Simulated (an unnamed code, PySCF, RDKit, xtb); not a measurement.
# Si2H3S+: a search for the lowest isomer

Task: start from the formula Si2H3S+ (charge +1), draw up candidate structures, narrow them down in stages, and characterise the one that lies lowest at 298.15 K.

The funnel: GFN2-xTB relaxations, single points with a density functional, relaxations at B3LYP-D3(BJ)/def2-SVP, harmonic vibrations, and a last energy at a higher level. All values are calculated.

4 further runs of the same task are left out: 4 set aside as unsound or not needed.

### Step 1. Drawing up candidates

All bonding patterns within simple valence rules are listed by program: one Lewis structure each, at most two rings and one unusual centre or charged pair. O–O, O–halogen and N–halogen bonds and N–N–N chains are not drawn. That gives 14 candidates.

| label | SMILES | spin |
| --- | --- | --- |
| c026 | [SiH+]=[SiH]S | singlet |
| c028 | [SiH2+][SiH]=S | singlet |
| c086 | [SiH2]=[Si]=[SH+] | singlet |
| c312 | [SiH]1=[S+][SiH2]1 | singlet |
| c481 | [Si+]#S[SiH3] | singlet |
| c607 | [Si]=[SiH][SH2+] | triplet |
| c611 | [SiH]#[Si][SH2+] | singlet |
| c626 | [Si+]1=[SH][SiH2]1 | singlet |
| c659 | [Si]=[SiH][SH2+] | singlet |
| c730 | [SiH]#[SH]=[SiH+] | singlet |
| c771 | [SiH]#S[SiH2+] | singlet |
| c809 | [Si+]#[SH]=[SiH2] | singlet |
| c883 | [SiH]1=[SiH][SH+]1 | singlet |
| c907 | [SiH3][Si]#[S+] | singlet |

Candidates are built by distance geometry, with a force field where one applies, in up to four conformers (letters a to d). 10 starts with atoms placed at random are added, to find patterns that the rules miss.

### Step 2. Cheap relaxation of all starts

All 24 starts are relaxed the same way. One of them, c883a (enumerated, embedded by distance geometry and MMFF94), in full:

start.xyz

```xyz
6
c883a
S     -1.389185     0.352222     0.215222
Si    -0.466265    -0.628750     1.812946
Si    -0.287331    -1.320896    -0.350555
H     -1.495078    -1.531049     2.508010
H     -1.241429    -2.488961    -0.635022
H     -0.446223     1.310955    -0.032401
```

Launch:

```console
xtb start.xyz --gfn 2 --opt --chrg 1
```

What it wrote, shortened:

```text
* xtb version 6.7.1
[...]
          :  # basis functions                  33          :
[...]
          :  # electrons                        16          :
[...]
          :  Hamiltonian                  GFN2-xTB          :
[...]
          :  net charge                          1          :
          :  unpaired electrons                  0          :
[...]
   *** convergence criteria satisfied after 16 iterations ***
[...]
   *** GEOMETRY OPTIMIZATION CONVERGED AFTER 66 ITERATIONS ***
[...]
   *** convergence criteria satisfied after 3 iterations ***
[...]
         ::                     SUMMARY                     ::
         :::::::::::::::::::::::::::::::::::::::::::::::::::::
         :: total energy              -7.784951665879 Eh    ::
         :: gradient norm              0.000351787984 Eh/a0 ::
         :: HOMO-LUMO gap              2.071095037348 eV    ::
         ::.................................................::
         :: SCC energy                -7.826235221715 Eh    ::
         :: -> isotropic ES            0.110260235711 Eh    ::
         :: -> anisotropic ES         -0.013991270101 Eh    ::
         :: -> anisotropic XC         -0.024217829458 Eh    ::
         :: -> dispersion             -0.003910840056 Eh    ::
         :: repulsion energy           0.041283555836 Eh    ::
         :: add. restraining           0.000000000000 Eh    ::
         :: total charge               1.000000000000 e     ::
         :::::::::::::::::::::::::::::::::::::::::::::::::::::
[...]
         8        2.0000           -0.5599183             -15.2362 (HOMO)
         9                         -0.4838070             -13.1651 (LUMO)
[...]
          | TOTAL ENERGY               -7.784951665879 Eh   |
          | GRADIENT NORM               0.000351787984 Eh/α |
          | HOMO-LUMO GAP               2.071095037348 eV   |
           -------------------------------------------------
[...]
```

### Step 3. The minima found

24 of the 24 relaxations converged; 6 ended on a minimum already found. 18 distinct structures remain:

| label | start | SMILES after | spin | energy (kcal/mol) | note |
| --- | --- | --- | --- | --- | --- |
| c907a | drawn | [SiH3][Si]#[S+] | singlet | 0.0 |  |
| c481a | drawn and random | [Si+]#S[SiH3] | singlet | 2.0 |  |
| c028a | drawn | [SiH2+][SiH]=S | singlet | 12.6 |  |
| c312a | drawn | [SiH]1=[S+][SiH2]1 | singlet | 15.2 |  |
| c771a | drawn | [SiH][S][SiH2] ‡ | singlet | 15.5 |  |
| c507 | random | [SiH][S][SiH2] ‡ | singlet | 15.9 |  |
| c086a | drawn | [SiH2][Si][SH] ‡ | singlet | 19.7 |  |
| c883a | drawn | [SiH][SiH][SH] ‡ | singlet | 21.6 | bonds changed |
| c026a | drawn | [SiH][SiH][SH] ‡ | singlet | 21.6 |  |
| c955 | random | [SiH][SiH][SH] ‡ | singlet | 22.8 |  |
| c040 | random and drawn | [Si]1[SiH2][SH]1 ‡ | singlet | 26.7 |  |
| c659a | drawn | [Si]=[SiH][SH2+] | singlet | 43.3 |  |
| c611a | drawn and random | [SH2].[Si][SiH] ‡ | singlet | 44.5 | fell apart |
| c338 | random | [SH2].[Si][SiH] ‡ | singlet | 45.0 | loosely bound |
| c105 | random | [SiH][SH][SiH] ‡ | singlet | 45.8 |  |
| c730a | drawn | [SiH][SH][SiH] ‡ | singlet | 47.2 |  |
| c607a | drawn | [SH2].[Si][SiH] ‡ | triplet | 53.2 | fell apart |
| c379 | random | [SiH2].[Si][SH] ‡ | singlet | 65.6 | H-bridged |

‡ marks the bonded skeleton alone, with all bonds drawn single: no Lewis structure was assigned that passes a check against the bond lengths.

GFN2-xTB has no spin polarisation, so it can't rank spin states and is rough for open shells.

### Step 4. Single points on the low minima

A choice of the minima (the low ones first, few conformers of a pattern, up to a cap) and the lowest that fell apart get a single point at r2SCAN-D4/def2-SVP on the tight-binding geometry, and one at HF/STO-3G for comparison. The lowest singlets are also tried as triplets at the same geometry (label ending in t). The first, c907a:

input.yaml

```yaml
crystal:
  periodic: [false, false, false]
  atoms:
    - symbol: S
      position_ang: [-4.251439, -0.531134, 0.576716]
    - symbol: Si
      position_ang: [0.069489, -0.768201, 0.613206]
    - symbol: Si
      position_ang: [-2.285252, -0.641432, 0.599700]
    - symbol: H
      position_ang: [0.400401, -0.738590, 2.044532]
    - symbol: H
      position_ang: [0.333770, -2.046622, -0.062189]
    - symbol: H
      position_ang: [0.461900, 0.428601, -0.143748]
basis:
  gaussian:
    orbitals: def2-SVP
total_charge: 1
hamiltonian:
  xc: {name: r2SCAN}
  dispersion: d4
scf:
  lower_state_search: off
```

Launch:

```console
dft run input.yaml --threads 1 --pin off --max-ram 2610MiB --events-out events.jsonl --progress --plain --runs-dir runs
```

What it wrote, shortened:

```text
Warning: RAYON_NUM_THREADS=1 ignored (pool sized by the plan → 1); use --threads N
Functional definition: r2SCAN
  name "r2SCAN"
[...]
771 factors; their error is unknown
[...]
mean field -26620.59266022 eV, -978.2887361773 hartree, gradient 1.9e-6 eV, S^2 0.000000; 0 other end points of the search recorded, 0 dependent functions left out
reference -26620.59266897 eV, -978.2887364990 hartree; 23, 23 occupied and 46, 46 virtual orbitals, 771 factors
Total energy: -26620.62057602 eV, -978.2897620641 hartree
Checks for a lower state left out: stability, starts, cluster_reference, orbital_swaps, neighbouring_geometries, increment
```

Run time: 2.7 s. Hardware: 1 thread of Intel Xeon at 2.50GHz (Skylake/Cascade Lake), shared host.

Relative energies in kcal/mol, each column from its lowest structure that stays in one piece:

| label | SMILES | spin | GFN2-xTB | HF/STO-3G | r2SCAN-D4/def2-SVP |
| --- | --- | --- | --- | --- | --- |
| c481a | [Si+]#S[SiH3] | singlet | 2.0 | 0.0 | 0.0 |
| c312a | [SiH]1=[S+][SiH2]1 | singlet | 15.2 | 34.0 | 3.2 |
| c907a | [SiH3][Si]#[S+] | singlet | 0.0 | 20.6 | 8.3 |
| c771a | [SiH][S][SiH2] ‡ | singlet | 15.5 | 35.3 | 26.6 |
| c507 | [SiH][S][SiH2] ‡ | singlet | 15.9 | 38.6 | 28.4 |
| c028a | [SiH2+][SiH]=S | singlet | 12.6 | 60.4 | 34.5 |
| c883a | [SiH][SiH][SH] ‡ | singlet | 21.6 | 46.2 | 38.7 |
| c026a | [SiH][SiH][SH] ‡ | singlet | 21.6 | 46.1 | 38.9 |
| c086a | [SiH2][Si][SH] ‡ | singlet | 19.7 | 44.8 | 39.0 |
| c481at | [Si+]#S[SiH3] | triplet | – | – | 58.5 |
| c312at | [SiH]1=[S+][SiH2]1 | triplet | – | – | 64.9 |
| c611a | [SH2].[Si][SiH] ‡ | singlet | 44.5 | 113.1 | 69.5 |
| c907at | [SiH3][Si]#[S+] | triplet | – | – | 75.5 |

‡ marks the bonded skeleton alone, with all bonds drawn single: no Lewis structure was assigned that passes a check against the bond lengths.

Measured from c481a, GFN2-xTB misplaces c028a by 24 kcal/mol against r2SCAN-D4/def2-SVP, so minima dropped on its energies alone could hide the lowest isomer.

(Continued in part 2 of 3.)
